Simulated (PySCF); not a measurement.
Compound: 1-chloro-3-methyl-1-butene, C5H9Cl.
Structure used (PBE0-D3(BJ)/def2-SVP), in Å, numbered top down from 1:
```
atom  x, y, z in Å
C1    -0.2122    1.2169   -0.9386
C2     0.1974    0.1941    0.1209
C3    -0.8997   -0.8479    0.3386
C4     1.4891   -0.4706   -0.2577
C5     2.6056   -0.3883    0.4635
Cl6    4.0883   -1.1578    0.0195
H7     0.5610    1.9883   -1.0701
H8    -0.3699    0.7291   -1.9147
H9    -1.1533    1.7161   -0.6598
H10    0.3580    0.7300    1.0732
H11   -0.6212   -1.5637    1.1261
H12   -1.0864   -1.4200   -0.5852
H13   -1.8466   -0.3667    0.6295
H14    1.4986   -1.0545   -1.1864
H15    2.6727    0.1745    1.3988
```

The calculation used PBE0-D3(BJ)/def2-SVP geometry optimisation, gas phase in PySCF.

Take the most abundant isotopes and a rigid rotor. The values belong to one conformer with, in the numbering `[CH3:1][CH:2]([CH3:3])/[CH:4]=[CH:5]/[Cl:6]`, C1–C2–C4–C5 118°.

Question: What are A, B and C (MHz)?

Answer: Ia = 70.06, Ib = 451.25, Ic = 490.07 u·Å²; 505379 MHz·u·Å²/I gives A = 7213, B = 1120, C = 1031 MHz.

Question: What kind of rotor is it?

Answer: A near-prolate asymmetric top. Ray's parameter κ = (2B − A − C)/(A − C) = -0.971; −1 is the prolate and +1 the oblate limit.

Question: Is it planar, by Δ = Ic − Ia − Ib?

Answer: Not planar: Δ = Ic − Ia − Ib = -31.25 u·Å². For a rigid frame Δ = −2 Σ m c², so Σ m c² = 15.62 u·Å² lies off the ab plane: 9.69 from hydrogen and 5.93 from heavier atoms. The atom farthest from that plane is 1.61 Å away.

Question: Give the other two planar moments, Paa and Pbb, and the rms extents of the mass along the axes.

Answer: Paa = Σ m a² = (Ib + Ic − Ia)/2 = 435.63 and Pbb = Σ m b² = (Ia + Ic − Ib)/2 = 54.44 u·Å². With the mass M = 104.04 u, the rms extents √(P/M) along a, b and c are 2.05, 0.72, 0.39 Å.

Question: Which lines would a microwave search look for?

Answer: The dipole components are |μa| = 1.78 D, |μb| = 0.00 D, |μc| = 0.43 D; the mirror of this Cs structure is the ac plane, so μb vanishes by symmetry and there are no b-type lines. The squared components, which scale the intensities, stand as 1.00 : 0.06 (a : c). Some lines, for components of 0.1 D or more:

```tsv
type	branch	J(Ka,Kc)	MHz	lower level (cm⁻¹)
a	Q	3(1,2) ← 3(1,3)	532	0.626
a	R	2(0,2) ← 1(0,1)	4301	0.072
a	R	2(1,1) ← 1(1,0)	4391	0.278
c	Q	4(1,4) ← 4(0,4)	5706	0.717
c	Q	2(1,2) ← 2(0,2)	6006	0.215
a	R	3(2,2) ← 2(2,1)	6454	1.034
a	R	4(1,4) ← 3(1,3)	8425	0.626
a	R	4(2,3) ← 3(2,2)	8604	1.249
a	R	4(2,2) ← 3(2,1)	8614	1.250
a	R	5(4,2) ← 4(4,1)	10758	3.993
a	R	5(4,1) ← 4(4,0)	10758	3.993
a	R	5(3,3) ← 4(3,2)	10759	2.560
c	R	5(1,4) ← 4(0,4)	17567	0.717
c	Q	3(2,2) ← 3(1,2)	18148	0.644
c	R	5(2,4) ← 4(1,4)	29613	0.907
c	R	3(3,0) ← 2(2,0)	37142	1.034
c	R	4(4,1) ← 3(3,1)	51570	2.273
c	R	5(5,0) ← 4(4,0)	65997	3.993
```

Question: Estimate the classical rotational partition function at 25 K, 298.15 K and 500 K.

Answer: Point group Cs, symmetry number σ = 1; q = (√π/σ)·√((kT/h)³/(ABC)), k/h = 20836.6 MHz/K: 7300 at 25 K, 301000 at 298.15 K, 653000 at 500 K.

Stationary, but not proved a minimum. These are rigid-rotor constants of the computed structure; measured ground-state constants (B0) also hold zero-point vibration. A rigid rotor knows nothing of internal rotation, which can split or shift real lines. Quadrupole hyperfine structure (35Cl) is left out.

Cost: the PBE0-D3(BJ)/def2-SVP geometry optimisation behind this (15 atoms in its input) took 44 s of wall time on one thread (processor not recorded).
